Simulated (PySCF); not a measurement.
**Question.** Give a PBE0-D3(BJ)/def2-SVP geometry of `C/C=C\C(F)F`.

**Answer.** 
```xyz
12
C4H6F2 angstrom
C     -1.394   -0.422    0.670
C     -0.631    0.797    0.274
C      0.583    0.831   -0.282
C      1.405   -0.382   -0.583
F      0.862   -1.104   -1.598
F      2.646   -0.007   -0.966
H     -0.801   -1.344    0.601
H     -2.271   -0.550    0.013
H     -1.783   -0.326    1.696
H     -1.137    1.756    0.439
H      1.044    1.783   -0.562
H      1.508   -1.062    0.283
```

Any rigid rotation of these coordinates is as good. Atoms count from 1 in this order. The 3 C–C bonds span 1.336 Å (C2=C3, drawn double) to 1.496 Å (C3–C4, drawn single), a spread of 0.160 Å. Of the pairs four or more bonds apart, C4···H7 is among the closest relative to their van der Waals radii: 2.68 Å, 93 % of the sum of Bondi's values.

Bonds between heavy atoms (Å): C1–C2 1.492, C2=C3 1.336, C3–C4 1.496, C4–F5 1.359, C4–F6 1.351.

Method used: PySCF, PBE0-D3(BJ)/def2-SVP geometry optimisation, gas phase.

Point group: C1 (no symmetry element, even within 0.4 Å). Whether it is a minimum is left open (no frequencies). The numbers are those of one conformer (C2–C3–C4–F5 70°).

Hardware: an Arm Neoverse V2 with one thread, no GPU, shared host. Cost: 31 s, 0.47 GiB resident at most. This is the geometry optimisation.
